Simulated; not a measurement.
# Telling isomers of CH3NSi apart by their spectra

These gas-phase data were calculated for one isomer of CH3NSi at B3LYP-D4/def2-TZVP (harmonic, unscaled wavenumbers; equilibrium rotational constants with average atomic masses):

| Item | Value |
| --- | --- |
| rotational constants | 84.6, 4.968, 4.968 GHz |
| all wavenumbers above 1500 cm⁻¹ | 2315, 2277, 2277, 2265 |

Candidates:

(1) `[C-]#[N+][SiH3]`, a singlet
(2) `CN=[Si]`, a singlet
(3) `N#C[SiH3]`, a singlet

Task: Which structure fits? Where the bands don't settle it, estimate the moments of inertia from typical bond lengths.

Result: Candidate (3). The band at 2315 cm⁻¹ lies where the Si–H stretch is expected; (2) has no mode between 2000 and 2380 cm⁻¹. The rotational constants decide the rest: (1) would give 84.78, 5.668, 5.668 GHz.

The same quantities for all candidates:

|  | rotational constants (GHz) | wavenumbers above 1500 cm⁻¹ | E above the lowest, B3LYP-D4/def2-TZVP (kcal/mol) |
| --- | --- | --- | --- |
| (1) | 84.78, 5.668, 5.668 | 2277, 2277, 2267, 2171 | 3.2 |
| (2) | 160.6, 5.286, 5.286 | 3041, 3041, 2992, 1512 | 1.9 |
| (3) | 84.6, 4.968, 4.968 | 2315, 2277, 2277, 2265 | 0.0 |

Programs: an electronic-structure code.

Timing: 6 timed runs behind this (inputs of 6 atoms) needed 2.9 to 28 s of wall time each (median 15 s), on 2 threads of Intel Xeon Platinum 8488C (Sapphire Rapids). Launch command: `dft run input.yaml --threads 2 --pin off --max-ram 4350MiB --events-out events.jsonl --progress --plain --runs-dir runs`. The hosts were shared, and the program was a development build.
